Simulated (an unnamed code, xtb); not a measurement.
## Two isomers of C3H8S

We compare I, `CC(C)S`, a singlet, with II, `CCSC`, a singlet. Both are isolated molecules in the gas phase, relaxed with PBE0-D3(BJ)/def2-SVP; the shapes shown needn't be the lowest conformers.

I (Å):

```xyz
12

C    -1.8963    0.2834   -2.2553
C    -1.3717   -0.7280   -1.2489
C    -1.6377   -2.1655   -1.6655
S     0.3965   -0.4473   -0.8589
H    -2.9810    0.1552   -2.4057
H    -1.7092    1.3134   -1.9209
H    -1.4059    0.1504   -3.2335
H    -1.8530   -0.5437   -0.2730
H    -2.7179   -2.3359   -1.8060
H    -1.2671   -2.8747   -0.9122
H    -1.1371   -2.3936   -2.6208
H     0.8592   -0.6983   -2.1044
```

II (Å):

```xyz
12

C    -2.3833    0.3272   -1.7907
C    -2.3709   -1.1198   -1.3346
C     0.2475   -1.7053   -2.0822
S    -0.8026   -1.6815   -0.6154
H    -3.3799    0.6083   -2.1676
H    -2.1235    1.0012   -0.9611
H    -1.6635    0.5031   -2.6047
H    -3.1077   -1.2810   -0.5318
H    -2.6468   -1.8030   -2.1556
H     1.2245   -2.0961   -1.7649
H    -0.1605   -2.3736   -2.8564
H     0.3998   -0.7012   -2.5052
```

Estimate E(II) − E(I) at the level CCSD(T)/def2-SVP + ΔMP2/def2-TZVPP.

Calculated at CCSD(T)/def2-SVP + ΔMP2/def2-TZVPP: E(II) − E(I) = +3.5 kcal/mol, so structure I lies lower.

The same difference at several levels:

```json
{"level": "GFN2-xTB", "geometry": "GFN2-xTB", "E(II) − E(I) (kcal/mol)": "+5.9", "departure from the last row (kcal/mol)": "+2.4", "job, with rough time for the two": "optimisation"}
{"level": "HF/STO-3G", "geometry": "GFN2-xTB", "E(II) − E(I) (kcal/mol)": "−3.1", "departure from the last row (kcal/mol)": "−6.6", "job, with rough time for the two": "single point, 0.7 s"}
{"level": "r2SCAN-D4/def2-SVP", "geometry": "GFN2-xTB", "E(II) − E(I) (kcal/mol)": "+4.4", "departure from the last row (kcal/mol)": "+0.9", "job, with rough time for the two": "single point, 3.4 s"}
{"level": "PBE0-D3(BJ)/def2-SVP", "geometry": "PBE0-D3(BJ)/def2-SVP", "E(II) − E(I) (kcal/mol)": "+4.2", "departure from the last row (kcal/mol)": "+0.7", "job, with rough time for the two": "optimisation, 17 s"}
{"level": "HF/def2-SVP", "geometry": "PBE0-D3(BJ)/def2-SVP", "E(II) − E(I) (kcal/mol)": "+4.7", "departure from the last row (kcal/mol)": "+1.2", "job, with rough time for the two": "part of the CCSD(T) run"}
{"level": "MP2/def2-SVP", "geometry": "PBE0-D3(BJ)/def2-SVP", "E(II) − E(I) (kcal/mol)": "+6.3", "departure from the last row (kcal/mol)": "+2.8", "job, with rough time for the two": "part of the CCSD(T) run"}
{"level": "CCSD(T)/def2-SVP", "geometry": "PBE0-D3(BJ)/def2-SVP", "E(II) − E(I) (kcal/mol)": "+6.3", "departure from the last row (kcal/mol)": "+2.8", "job, with rough time for the two": "single point"}
{"level": "CCSD(T)/def2-SVP + ΔMP2/def2-TZVPP", "geometry": "PBE0-D3(BJ)/def2-SVP", "E(II) − E(I) (kcal/mol)": "+3.5", "departure from the last row (kcal/mol)": "", "job, with rough time for the two": "single point, 19 s"}
```

As drawn, II has 1 C–S, 1 C–H in place of 1 C–C, 1 S–H.

HF/STO-3G puts the two in the other order. The largest departure from CCSD(T)/def2-SVP + ΔMP2/def2-TZVPP is that of HF/STO-3G, 6.6 kcal/mol. The last row adds to CCSD(T) the change of the MP2 difference between the two basis sets, here −2.8 kcal/mol.

With harmonic frequencies from PBE0-D3(BJ)/def2-SVP (ideal gas, rigid rotor, one conformer each, 298.15 K, 1 atm): on the last row, ΔE + ΔZPE = +4.3, ΔH = +4.4, ΔG = +3.8 kcal/mol.

The correlated steps freeze 8 core orbitals. Mirror images aren't counted in ΔG. Run with the unnamed code, xtb 6.7.1; the last row on 2 threads of Arm Neoverse V2 on a shared host.
